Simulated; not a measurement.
**Molecular dynamics of CH$_{6}$BCl**

input.yaml

```yaml
crystal:
  periodic: [false, false, false]
  atoms:
    - { symbol: B, position_ang: [-0.03447, -0.266278, 0.269152] }
    - { symbol: C, position_ang: [-0.009442, 0.0514, 1.930418] }
    - { symbol: H, position_ang: [-0.953591, -0.009049, 2.477044] }
    - { symbol: H, position_ang: [0.810384, -0.321487, 2.552079] }
    - { symbol: H, position_ang: [0.199147, 1.115244, 1.760284] }
    - { symbol: H, position_ang: [1.03666, -0.154631, -0.228914] }
    - { symbol: H, position_ang: [-1.042811, 0.105641, -0.232994] }
    - { symbol: Cl, position_ang: [-0.292691, -2.422848, 0.325225] }
    - { symbol: H, position_ang: [-0.147186, -1.284791, 1.307306] }
basis:
  gaussian: { orbitals: "6-31G*" }
hamiltonian:
  xc: cam_b3lyp
md:
  timestep: 0.5
  n_steps: 200
  ensemble: nve
  temperature: 300.0
  initial_velocities: maxwell_boltzmann
  seed: 6706
```

Run as:

```bash
$ dft run input.yaml --threads 2 --pin off --max-ram 3072MiB --backend cpu --events-out ev --progress --plain --runs-dir out
```

It starts at the highest image of a converged band, a first-order saddle point between two minima.

Output, in part (one step line in 4, the closing report, with atoms numbered from 0):

```
md step     0: t =     0.00 fs  T =   300.0 K  F+E_penalty+E_count = -14330.94198566 eV  E_kin = 0.271446 eV  conserved = -14330.67053966 eV  (24 SCF iters)
md step     4: t =     2.00 fs  T =   244.1 K  F+E_penalty+E_count = -14330.89079109 eV  E_kin = 0.220854 eV  conserved = -14330.66993685 eV  (26 SCF iters)
md step     8: t =     4.00 fs  T =   190.0 K  F+E_penalty+E_count = -14330.84178856 eV  E_kin = 0.171920 eV  conserved = -14330.66986824 eV  (26 SCF iters)
md step    12: t =     6.00 fs  T =   163.3 K  F+E_penalty+E_count = -14330.81793179 eV  E_kin = 0.147770 eV  conserved = -14330.67016151 eV  (26 SCF iters)
md step    16: t =     8.00 fs  T =   125.1 K  F+E_penalty+E_count = -14330.78285952 eV  E_kin = 0.113228 eV  conserved = -14330.66963115 eV  (23 SCF iters)
md step    20: t =    10.00 fs  T =   156.8 K  F+E_penalty+E_count = -14330.81216257 eV  E_kin = 0.141893 eV  conserved = -14330.67027006 eV  (26 SCF iters)
md step    24: t =    12.00 fs  T =   147.8 K  F+E_penalty+E_count = -14330.80382882 eV  E_kin = 0.133761 eV  conserved = -14330.67006735 eV  (26 SCF iters)
md step    28: t =    14.00 fs  T =   130.6 K  F+E_penalty+E_count = -14330.78779756 eV  E_kin = 0.118181 eV  conserved = -14330.66961660 eV  (23 SCF iters)
md step    32: t =    16.00 fs  T =   198.6 K  F+E_penalty+E_count = -14330.84986262 eV  E_kin = 0.179738 eV  conserved = -14330.67012413 eV  (26 SCF iters)
md step    36: t =    18.00 fs  T =   263.6 K  F+E_penalty+E_count = -14330.90840407 eV  E_kin = 0.238489 eV  conserved = -14330.66991535 eV  (25 SCF iters)
md step    40: t =    20.00 fs  T =   349.1 K  F+E_penalty+E_count = -14330.98603015 eV  E_kin = 0.315845 eV  conserved = -14330.67018516 eV  (25 SCF iters)
md step    44: t =    22.00 fs  T =   418.1 K  F+E_penalty+E_count = -14331.04839398 eV  E_kin = 0.378338 eV  conserved = -14330.67005609 eV  (25 SCF iters)
md step    48: t =    24.00 fs  T =   511.8 K  F+E_penalty+E_count = -14331.13268544 eV  E_kin = 0.463101 eV  conserved = -14330.66958433 eV  (25 SCF iters)
md step    52: t =    26.00 fs  T =   714.3 K  F+E_penalty+E_count = -14331.31667094 eV  E_kin = 0.646326 eV  conserved = -14330.67034525 eV  (25 SCF iters)
md step    56: t =    28.00 fs  T =   879.7 K  F+E_penalty+E_count = -14331.46605047 eV  E_kin = 0.796015 eV  conserved = -14330.67003520 eV  (25 SCF iters)
md step    60: t =    30.00 fs  T =  1067.6 K  F+E_penalty+E_count = -14331.63586155 eV  E_kin = 0.966031 eV  conserved = -14330.66983050 eV  (25 SCF iters)
md step    64: t =    32.00 fs  T =  1299.0 K  F+E_penalty+E_count = -14331.84623257 eV  E_kin = 1.175363 eV  conserved = -14330.67086947 eV  (25 SCF iters)
md step    68: t =    34.00 fs  T =  1425.6 K  F+E_penalty+E_count = -14331.95948164 eV  E_kin = 1.289937 eV  conserved = -14330.66954416 eV  (25 SCF iters)
md step    72: t =    36.00 fs  T =  1658.5 K  F+E_penalty+E_count = -14332.17143674 eV  E_kin = 1.500607 eV  conserved = -14330.67082974 eV  (25 SCF iters)
md step    76: t =    38.00 fs  T =  1794.7 K  F+E_penalty+E_count = -14332.29449222 eV  E_kin = 1.623915 eV  conserved = -14330.67057692 eV  (25 SCF iters)
md step    80: t =    40.00 fs  T =  1848.9 K  F+E_penalty+E_count = -14332.34297473 eV  E_kin = 1.672947 eV  conserved = -14330.67002748 eV  (25 SCF iters)
md step    84: t =    42.00 fs  T =  1922.5 K  F+E_penalty+E_count = -14332.41055229 eV  E_kin = 1.739541 eV  conserved = -14330.67101161 eV  (25 SCF iters)
md step    88: t =    44.00 fs  T =  1879.7 K  F+E_penalty+E_count = -14332.37042556 eV  E_kin = 1.700815 eV  conserved = -14330.66961015 eV  (25 SCF iters)
md step    92: t =    46.00 fs  T =  1951.1 K  F+E_penalty+E_count = -14332.43573443 eV  E_kin = 1.765421 eV  conserved = -14330.67031354 eV  (26 SCF iters)
md step    96: t =    48.00 fs  T =  2055.2 K  F+E_penalty+E_count = -14332.52978755 eV  E_kin = 1.859574 eV  conserved = -14330.67021339 eV  (25 SCF iters)
md step   100: t =    50.00 fs  T =  2173.7 K  F+E_penalty+E_count = -14332.63676881 eV  E_kin = 1.966784 eV  conserved = -14330.66998505 eV  (26 SCF iters)
md step   104: t =    52.00 fs  T =  2324.9 K  F+E_penalty+E_count = -14332.77448705 eV  E_kin = 2.103601 eV  conserved = -14330.67088584 eV  (25 SCF iters)
md step   108: t =    54.00 fs  T =  2344.6 K  F+E_penalty+E_count = -14332.79148054 eV  E_kin = 2.121486 eV  conserved = -14330.66999470 eV  (25 SCF iters)
md step   112: t =    56.00 fs  T =  2376.8 K  F+E_penalty+E_count = -14332.82107561 eV  E_kin = 2.150578 eV  conserved = -14330.67049781 eV  (25 SCF iters)
md step   116: t =    58.00 fs  T =  2352.0 K  F+E_penalty+E_count = -14332.79876410 eV  E_kin = 2.128169 eV  conserved = -14330.67059469 eV  (26 SCF iters)
md step   120: t =    60.00 fs  T =  2234.3 K  F+E_penalty+E_count = -14332.69142114 eV  E_kin = 2.021625 eV  conserved = -14330.66979584 eV  (32 SCF iters)
md step   124: t =    62.00 fs  T =  2184.3 K  F+E_penalty+E_count = -14332.64680127 eV  E_kin = 1.976420 eV  conserved = -14330.67038166 eV  (31 SCF iters)
md step   128: t =    64.00 fs  T =  2094.4 K  F+E_penalty+E_count = -14332.56513021 eV  E_kin = 1.895018 eV  conserved = -14330.67011239 eV  (31 SCF iters)
md step   132: t =    66.00 fs  T =  2029.1 K  F+E_penalty+E_count = -14332.50558741 eV  E_kin = 1.835941 eV  conserved = -14330.66964614 eV  (31 SCF iters)
md step   136: t =    68.00 fs  T =  2073.0 K  F+E_penalty+E_count = -14332.54606323 eV  E_kin = 1.875724 eV  conserved = -14330.67033914 eV  (31 SCF iters)
md step   140: t =    70.00 fs  T =  2103.1 K  F+E_penalty+E_count = -14332.57262212 eV  E_kin = 1.902884 eV  conserved = -14330.66973804 eV  (31 SCF iters)
md step   144: t =    72.00 fs  T =  2215.6 K  F+E_penalty+E_count = -14332.67496967 eV  E_kin = 2.004748 eV  conserved = -14330.67022202 eV  (32 SCF iters)
md step   148: t =    74.00 fs  T =  2299.3 K  F+E_penalty+E_count = -14332.75103386 eV  E_kin = 2.080419 eV  conserved = -14330.67061477 eV  (31 SCF iters)
md step   152: t =    76.00 fs  T =  2312.7 K  F+E_penalty+E_count = -14332.76227608 eV  E_kin = 2.092558 eV  conserved = -14330.66971780 eV  (25 SCF iters)
md step   156: t =    78.00 fs  T =  2386.2 K  F+E_penalty+E_count = -14332.82996194 eV  E_kin = 2.159090 eV  conserved = -14330.67087177 eV  (30 SCF iters)
md step   160: t =    80.00 fs  T =  2331.9 K  F+E_penalty+E_count = -14332.78008373 eV  E_kin = 2.109940 eV  conserved = -14330.67014356 eV  (25 SCF iters)
md step   164: t =    82.00 fs  T =  2271.9 K  F+E_penalty+E_count = -14332.72574427 eV  E_kin = 2.055641 eV  conserved = -14330.67010282 eV  (25 SCF iters)
md step   168: t =    84.00 fs  T =  2216.6 K  F+E_penalty+E_count = -14332.67638336 eV  E_kin = 2.005602 eV  conserved = -14330.67078141 eV  (25 SCF iters)
md step   172: t =    86.00 fs  T =  2080.3 K  F+E_penalty+E_count = -14332.55166750 eV  E_kin = 1.882303 eV  conserved = -14330.66936421 eV  (24 SCF iters)
md step   176: t =    88.00 fs  T =  2100.2 K  F+E_penalty+E_count = -14332.57060652 eV  E_kin = 1.900326 eV  conserved = -14330.67028036 eV  (25 SCF iters)
md step   180: t =    90.00 fs  T =  2155.0 K  F+E_penalty+E_count = -14332.61993750 eV  E_kin = 1.949909 eV  conserved = -14330.67002876 eV  (26 SCF iters)
md step   184: t =    92.00 fs  T =  2256.7 K  F+E_penalty+E_count = -14332.71175934 eV  E_kin = 2.041892 eV  conserved = -14330.66986745 eV  (25 SCF iters)
md step   188: t =    94.00 fs  T =  2410.4 K  F+E_penalty+E_count = -14332.85202332 eV  E_kin = 2.181013 eV  conserved = -14330.67101016 eV  (25 SCF iters)
md step   192: t =    96.00 fs  T =  2396.9 K  F+E_penalty+E_count = -14332.83879506 eV  E_kin = 2.168725 eV  conserved = -14330.67006965 eV  (25 SCF iters)
md step   196: t =    98.00 fs  T =  2369.8 K  F+E_penalty+E_count = -14332.81470182 eV  E_kin = 2.144248 eV  conserved = -14330.67045386 eV  (25 SCF iters)
md step   200: t =   100.00 fs  T =  2286.4 K  F+E_penalty+E_count = -14332.73930777 eV  E_kin = 2.068789 eV  conserved = -14330.67051887 eV  (25 SCF iters)
Total energy: -14332.73943376 eV, -526.7184591109 hartree
Atom 0 at    -0.294898    -1.205764    -1.200925 Å, force    -0.105511    -1.507134     1.193649 eV/Å
Atom 1 at     0.325552     1.410700     4.122611 Å, force     0.696745     0.580017     0.489921 eV/Å
Atom 2 at     0.078719     0.437406     3.717482 Å, force    -0.156017    -0.286329    -0.002801 eV/Å
Atom 3 at    -0.581617     1.964252     4.407374 Å, force     0.231000    -0.270508     0.040598 eV/Å
Atom 4 at     0.848341     1.987375     3.347423 Å, force    -0.073645    -0.091629     0.124097 eV/Å
Atom 5 at     0.753551    -0.918973    -1.702558 Å, force    -0.272987    -0.116018     0.113140 eV/Å
Atom 6 at    -1.325092    -0.605308    -1.281341 Å, force     0.248060    -0.088618    -0.064280 eV/Å
Atom 7 at    -0.352088    -2.730944    -0.135594 Å, force     0.130487     1.712619    -1.241624 eV/Å
Atom 8 at     1.018833     1.299753     4.996772 Å, force    -0.698132     0.067602    -0.652699 eV/Å
Dipole moment:     0.011003     0.231516    -0.172210 e Å
```

All steps were run. The conserved energy stayed within 0.14 meV per atom of its start (net change 0.0023 meV per atom), so the integration is sound. The kinetic energy rose, since the run started high on the potential surface and went downhill. It ends in pieces (BClH2 + CH4), so much of that is their flight and rotation, not heat. A run of 0.1 ps of so small a system gives no equilibrium averages. The orbitals stay closed-shell, which can raise the energy where a bond breaks towards radicals; this wasn't checked here.

Between its relaxed ends the band would form B1–Cl8, C2–H9 and break B1–C2, Cl8–H9. These pairs go: B1–Cl8 2.17 → 1.86 Å, C2–H9 1.48 → 1.12 Å, B1–C2 1.69 → 5.96 Å, Cl8–H9 1.51 → 6.67 Å. In the last frame they stand as after the step (other bonds may differ from the relaxed reactants and products). It ends as BClH2 + CH4. Pairs count as bonded within 1.25 times the sum of covalent radii (0.12 Å more for H–H).

Last frame:

```xyz
9
Properties=species:S:1:pos:R:3
B -0.295 -1.206 -1.201
C 0.326 1.411 4.123
H 0.079 0.437 3.717
H -0.582 1.964 4.407
H 0.848 1.987 3.347
H 0.754 -0.919 -1.703
H -1.325 -0.605 -1.281
Cl -0.352 -2.731 -0.136
H 1.019 1.300 4.997
```

Time of the run: 4 min on 2 threads of Arm Neoverse V1 (shared host), peak memory 0.12 GiB.
